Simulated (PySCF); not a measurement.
# Spin-rotation constants: SMILES [H]/P=C(/C)CC, C4H9P

Geometry:
```
atom   x (Å)   y (Å)   z (Å)
  C1  -1.199  -1.096  -0.359
  C2  -0.816   0.161   0.427
  C3   0.500   0.704  -0.047
  C4   1.711   0.179   0.654
  P5   0.677   1.793  -1.316
  H6  -2.156  -1.480  -0.014
  H7  -0.448  -1.872  -0.233
  H8  -1.278  -0.865  -1.420
  H9  -1.605   0.907   0.298
 H10  -0.750  -0.086   1.489
 H11   1.736  -0.911   0.606
 H12   1.688   0.459   1.708
 H13   2.625   0.569   0.210
 H14  -0.691   1.945  -1.587
```

Method: GIAO B3LYP/pcSseg-1 magnetisability, rotational g tensor and spin-rotation constants, non-relativistic, gas phase (PySCF). Geometry: GFN2-xTB, dihedral held. The dihedral C1–C2–C3–C4 is held at 270°.

Q: Give the nuclear spin-rotation constants along the inertial axes (H = +C I·J) beside the isotropic shieldings.

A: Rotational constants 5.2382, 2.8508, 2.1046 GHz. A star marks the isotopologue with that one atom substituted, in its own axes.
| atom | isotope | Caa (kHz) | Cbb (kHz) | Ccc (kHz) | mean (kHz) | σ (ppm) |
| --- | --- | --- | --- | --- | --- | --- |
| P5 | 31P | 10.402 | 7.984 | 3.294 | 7.227 | 103.4 |
| H6 | 1H | -0.026 | -0.272 | -0.200 | -0.166 | 30.4 |
| H7 | 1H | -0.538 | -0.114 | -0.112 | -0.255 | 30.4 |
| H8 | 1H | -0.426 | -0.118 | -0.166 | -0.237 | 30.8 |
| H9 | 1H | -0.534 | -0.040 | -0.101 | -0.225 | 28.7 |
| H10 | 1H | -0.349 | -0.108 | -0.158 | -0.205 | 29.5 |
| H11 | 1H | -0.192 | -0.266 | -0.104 | -0.187 | 29.3 |
| H12 | 1H | -0.579 | -0.152 | -0.043 | -0.258 | 29.5 |
| H13 | 1H | 0.021 | -0.238 | -0.194 | -0.137 | 29.0 |
| H14 | 1H | -0.385 | 0.134 | -0.190 | -0.147 | 25.9 |
| C1 | 13C* | 0.760 | 0.487 | 0.317 | 0.522 | 158.7 |
| C2 | 13C* | 0.917 | 0.580 | 0.429 | 0.642 | 134.2 |
| C3 | 13C* | 2.727 | 2.096 | 0.473 | 1.765 | -61.0 |
| C4 | 13C* | 0.982 | 0.418 | 0.352 | 0.584 | 150.9 |

For the geometry as given, no vibrational averaging.

Run time: the PySCF run behind this (14 atoms in its input) took 14 s of wall time on one thread of Arm Neoverse V1, with a peak memory of 0.7 GiB. The host was shared with other jobs.
